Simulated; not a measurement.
Working through vertical energies of changing the electron count of C3H4S, SMILES C#CSC

Computed with the program's Python interface.

Typed at the interpreter:
```pycon
>>> from dataclasses import dataclass
>>> import dft as az
>>> from ase import Atoms
>>> @dataclass
... class Settings:
...     basis_set: str = 'def2-SVPD'
...     xc: str = 'b3lyp'
...
>>> opts = Settings()
>>> def energy(molecule, charge=0, unpaired=0):
...     calc = (
...         molecule.calculation()
...         .basis(gaussian=opts.basis_set)  # atom-centred Gaussian functions
...         .functional(opts.xc)
...     )
...     if charge:
...         calc = calc.charge(charge)
...     if unpaired:
...         calc = calc.spin('collinear', total=unpaired)
...     return calc.run(threads=1, backend='cpu').report['free_energy_ev']
...
>>> atoms = Atoms(['C', 'C', 'S', 'C', 'H', 'H', 'H', 'H'], positions=[
...     [2.0967, -0.3744, 0.8349],
...     [0.9031, -0.6566, 0.6442],
...     [-0.7325, -1.1164, 0.3851],
...     [-1.1779, 0.3156, -0.5717],
...     [3.0642, -0.0545, 0.9668],
...     [-1.1465, 1.2433, 0.0085],
...     [-0.6472, 0.3917, -1.4888],
...     [-2.2677, 0.1943, -0.8349],
... ])
>>> c3h4s = az.Crystal.molecule_from_ase(atoms)
>>> # delta-SCF style differences, no relaxation
>>> parent = energy(c3h4s, 0, 0)
>>> cation = energy(c3h4s, 1, 1)
>>> print(f'E(N)   = {parent:.5f} eV')
E(N)   = -14004.22516 eV
>>> print(f'E(N-1) = {cation:.5f} eV  (1 unpaired)')
E(N-1) = -13995.43904 eV  (1 unpaired)
>>> print(f'vertical ionisation energy {cation - parent:.3f} eV')
vertical ionisation energy 8.786 eV
>>> anion = energy(c3h4s, -1, 1)
>>> print(f'E(N+1) = {anion:.5f} eV  (1 unpaired)')
E(N+1) = -14003.06941 eV  (1 unpaired)
>>> print(f'vertical electron affinity {parent - anion:.3f} eV' + ('' if anion < parent else ' (unbound in this basis)'))
vertical electron affinity -1.156 eV (unbound in this basis)
>>> print(f'fundamental gap IP - EA = {cation + anion - 2 * parent:.3f} eV')
fundamental gap IP - EA = 9.942 eV
```

At this unrelaxed geometry removing an electron costs 8.79 eV and an added one is unbound in this basis (by 1.16 eV).

Notes:
- These settings explore the input space; basis and method may be short of convergence.
- The geometry is a force-field or estimated start, not a minimum of this method, and the basis set is short of its limit. All parts are taken at fixed geometry, without zero-point energy. At an unrelaxed start these energies can be a whole eV from those at the minimum, and a small affinity can change sign.
- b3lyp holds the VWN-RPA fit, as in Gaussian; the form of ORCA and Turbomole is b3lyp5.
- A negative electron affinity means that the anion is unbound here; its size hangs on the basis and tends to about zero as the basis grows, and so does its part in any gap built on it.
- Finished in 24 s on 1 thread of Arm Neoverse V1, with other jobs on the host, peak memory 0.38 GiB.
